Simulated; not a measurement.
Born–Oppenheimer molecular dynamics of C2H7B (10 atoms, charge 0, multiplicity 1). It goes on from the last frame of an earlier run, with new velocities.

These are results of an electronic-structure code, RKS PBE-D4/6-31G*, not measurements.

| Quantity | Value |
| --- | --- |
| ensemble | NVT, Nosé–Hoover chain |
| time step | 0.5 fs |
| steps asked | 250 |
| set temperature | 400 K |
| thermostat | time constant 100 fs, chain length 3 (defaults) |
| masses | H 3.016 u |
| seed | 912391 |

Frames 5 fs apart, positions in Å, forces in eV/Å.

Velocities at 25 fs (Å/ps):

```
B -1.22 4.39 -5.92
H 3.59 5.77 11.50
C -0.09 -0.17 -0.82
H -9.50 -27.24 9.46
H 0.17 2.49 7.48
H -9.27 21.71 3.04
C 5.09 -2.27 -4.09
H -6.86 -5.88 -8.58
H 10.49 -8.12 1.71
H -4.16 5.26 16.20
```

```xyz
10
Properties=species:S:1:pos:R:3:forces:R:3 time_fs=25 energy_less_start_eV=-0.028 T=418
B 0.455 1.689 -0.618 -0.73 1.70 -1.41
H 0.323 2.763 -0.160 -0.18 0.70 1.09
C 1.832 1.282 -1.081 1.73 -1.03 0.07
H 2.305 1.698 -2.013 -0.78 -0.04 0.41
H 2.602 1.470 -0.295 -0.14 -0.26 -0.18
H 1.670 0.204 -1.240 0.91 -0.41 -0.21
C -0.839 1.032 -1.114 -1.73 -1.92 1.31
H -0.782 0.141 -1.819 -0.03 0.90 0.47
H -1.429 0.635 -0.170 0.86 0.45 -1.24
H -1.549 1.810 -1.453 0.09 -0.09 -0.33
10
Properties=species:S:1:pos:R:3:forces:R:3 time_fs=30 energy_less_start_eV=-0.105 T=489
B 0.444 1.732 -0.660 -0.09 1.70 -0.45
H 0.333 2.804 -0.069 -0.21 -0.44 0.21
C 1.845 1.277 -1.073 0.10 0.11 2.35
H 2.248 1.581 -1.986 0.67 1.18 -1.94
H 2.593 1.470 -0.272 -0.07 -0.23 -0.34
H 1.653 0.255 -1.234 0.48 -2.29 -0.04
C -0.833 1.005 -1.123 -1.48 0.00 0.60
H -0.815 0.150 -1.843 0.14 0.61 0.11
H -1.346 0.611 -0.205 0.20 0.00 -0.12
H -1.562 1.824 -1.385 0.26 -0.64 -0.38
10
Properties=species:S:1:pos:R:3:forces:R:3 time_fs=35 energy_less_start_eV=-0.170 T=547
B 0.429 1.808 -0.712 0.24 0.00 0.64
H 0.327 2.817 0.039 -0.20 -0.71 -0.65
C 1.861 1.269 -1.034 -1.05 -1.33 -1.89
H 2.225 1.541 -2.068 -0.02 0.39 0.76
H 2.587 1.456 -0.267 0.90 0.15 0.41
H 1.681 0.164 -1.226 0.55 0.54 0.60
C -0.852 0.980 -1.121 0.65 2.53 -0.59
H -0.837 0.202 -1.863 0.27 -0.43 -0.75
H -1.252 0.581 -0.238 -0.80 -0.90 1.95
H -1.561 1.794 -1.349 -0.55 -0.24 -0.47
10
Properties=species:S:1:pos:R:3:forces:R:3 time_fs=40 energy_less_start_eV=-0.112 T=485
B 0.420 1.884 -0.750 0.53 -2.04 1.15
H 0.305 2.779 0.099 -0.10 -0.07 -0.81
C 1.860 1.238 -1.022 -0.11 -0.54 -1.73
H 2.208 1.536 -2.106 -0.14 -0.08 1.69
H 2.635 1.449 -0.246 -0.15 0.05 -0.66
H 1.747 0.098 -1.177 0.11 1.27 0.47
C -0.864 0.996 -1.125 0.51 0.52 0.70
H -0.838 0.232 -1.928 0.30 0.20 0.18
H -1.202 0.499 -0.158 0.29 0.43 -0.71
H -1.604 1.746 -1.348 -1.25 0.26 -0.28
10
Properties=species:S:1:pos:R:3:forces:R:3 time_fs=45 energy_less_start_eV=-0.067 T=436
B 0.422 1.915 -0.764 0.40 -3.08 0.94
H 0.276 2.737 0.099 0.07 0.70 -0.36
C 1.855 1.200 -1.041 0.25 1.60 1.32
H 2.184 1.529 -2.030 0.49 0.18 -0.46
H 2.675 1.447 -0.271 -0.88 0.02 -1.03
H 1.821 0.116 -1.093 -0.43 -0.59 -0.10
C -0.866 1.026 -1.120 -0.75 0.10 -0.04
H -0.816 0.276 -1.980 0.25 0.61 0.99
H -1.139 0.445 -0.119 0.44 1.04 -1.67
H -1.730 1.708 -1.366 0.15 -0.57 0.41
10
Properties=species:S:1:pos:R:3:forces:R:3 time_fs=50 energy_less_start_eV=-0.237 T=593
B 0.432 1.883 -0.756 -0.25 -1.78 0.92
H 0.254 2.745 0.067 0.33 0.56 -0.30
C 1.853 1.188 -1.039 -0.82 0.71 1.11
H 2.196 1.536 -1.986 0.46 0.17 -1.55
H 2.658 1.451 -0.364 0.37 0.58 0.64
H 1.865 0.101 -1.017 -0.48 -0.58 -0.44
C -0.882 1.060 -1.116 -0.69 0.95 -1.23
H -0.774 0.359 -1.963 0.17 -0.20 0.15
H -1.046 0.463 -0.197 -0.13 -0.01 0.04
H -1.847 1.634 -1.355 1.03 -0.41 0.66
10
Properties=species:S:1:pos:R:3:forces:R:3 time_fs=55 energy_less_start_eV=-0.181 T=530
B 0.436 1.814 -0.729 -1.09 1.00 0.78
H 0.258 2.793 0.011 0.53 -0.22 -0.38
C 1.838 1.189 -1.019 0.45 -0.81 -1.39
H 2.234 1.549 -2.040 -0.80 -0.70 0.67
H 2.665 1.498 -0.413 0.58 0.56 1.14
H 1.872 0.050 -0.974 -0.24 0.96 -0.52
C -0.908 1.111 -1.134 1.04 0.26 -0.88
H -0.718 0.426 -1.938 0.02 -0.86 -0.91
H -0.962 0.478 -0.270 -0.34 -0.94 1.27
H -1.896 1.534 -1.296 -0.14 0.76 0.23
10
Properties=species:S:1:pos:R:3:forces:R:3 time_fs=60 energy_less_start_eV=-0.080 T=424
B 0.419 1.764 -0.686 -0.53 2.29 -0.10
H 0.302 2.827 -0.072 0.34 -0.39 0.11
C 1.833 1.179 -1.020 1.80 0.24 -0.09
H 2.218 1.514 -2.055 -0.90 -0.56 0.82
H 2.702 1.581 -0.384 -1.17 -0.53 -0.26
H 1.861 0.061 -0.971 0.11 0.42 -0.29
C -0.915 1.162 -1.168 1.22 -2.66 0.45
H -0.666 0.436 -1.971 -0.55 0.06 -0.19
H -0.903 0.437 -0.266 -0.21 0.30 -0.42
H -1.948 1.488 -1.217 -0.13 0.84 -0.03
10
Properties=species:S:1:pos:R:3:forces:R:3 time_fs=65 energy_less_start_eV=0.024 T=317
B 0.392 1.762 -0.646 1.04 1.27 -1.46
H 0.371 2.837 -0.142 -0.07 0.34 0.83
C 1.857 1.173 -1.022 -0.64 1.01 1.95
H 2.137 1.440 -2.022 0.02 0.40 -1.19
H 2.663 1.627 -0.367 -0.61 -0.66 -0.36
H 1.858 0.097 -0.990 0.33 -0.97 0.13
C -0.902 1.165 -1.194 -0.71 -2.38 0.99
H -0.653 0.446 -2.022 -0.70 0.42 0.18
H -0.863 0.411 -0.283 -0.21 0.45 -0.74
H -1.996 1.505 -1.143 1.58 0.11 -0.33
10
Properties=species:S:1:pos:R:3:forces:R:3 time_fs=70 energy_less_start_eV=-0.087 T=417
B 0.385 1.788 -0.638 1.30 0.32 -1.98
H 0.435 2.868 -0.152 -0.37 0.38 0.79
C 1.868 1.183 -0.994 -2.87 -0.86 -0.52
H 2.051 1.393 -2.058 0.14 0.51 -0.15
H 2.588 1.631 -0.368 1.49 0.40 0.80
H 1.879 0.075 -0.999 0.24 0.03 0.42
C -0.899 1.123 -1.200 -0.05 -0.04 1.07
H -0.694 0.484 -2.064 -0.36 -0.04 -0.31
H -0.841 0.411 -0.351 -0.31 -0.77 0.37
H -1.937 1.534 -1.095 0.78 0.07 -0.50
10
Properties=species:S:1:pos:R:3:forces:R:3 time_fs=75 energy_less_start_eV=-0.220 T=537
B 0.406 1.823 -0.671 0.47 0.22 -0.87
H 0.470 2.923 -0.105 -0.48 -0.56 -0.09
C 1.831 1.180 -0.970 -0.33 -0.41 -1.00
H 1.978 1.385 -2.106 0.18 0.24 1.40
H 2.603 1.650 -0.328 0.20 -0.28 -0.57
H 1.917 0.052 -0.977 -0.16 0.73 0.37
C -0.894 1.079 -1.187 1.79 0.63 0.19
H -0.764 0.523 -2.125 -0.10 0.01 -0.06
H -0.843 0.354 -0.391 -0.35 -1.26 0.82
H -1.827 1.575 -1.083 -1.21 0.68 -0.19
10
Properties=species:S:1:pos:R:3:forces:R:3 time_fs=80 energy_less_start_eV=-0.210 T=516
B 0.436 1.861 -0.721 -0.64 -0.34 0.69
H 0.468 2.938 -0.063 -0.39 -0.74 -0.75
C 1.787 1.169 -0.965 2.25 0.81 0.54
H 1.921 1.397 -2.059 0.44 0.19 0.32
H 2.639 1.650 -0.327 -0.97 -0.66 -1.31
H 1.942 0.076 -0.926 -0.52 -0.03 0.12
C -0.861 1.046 -1.167 -0.11 0.38 0.33
H -0.841 0.563 -2.186 0.20 0.23 0.75
H -0.872 0.216 -0.382 -0.26 0.59 -0.73
H -1.786 1.655 -1.087 0.01 -0.41 0.03
```

Of the whole run (125 fs, mean temperature of the second half 420 K): The conserved energy stayed within 0.096 meV per atom of its start (net change -0.039 meV per atom), so the integration is sound. A run of 0.12 ps of so small a system gives no equilibrium averages.

The run took 5 min on 1 thread of Arm Neoverse V2, with other jobs on the host, peak memory 0.1 GiB.
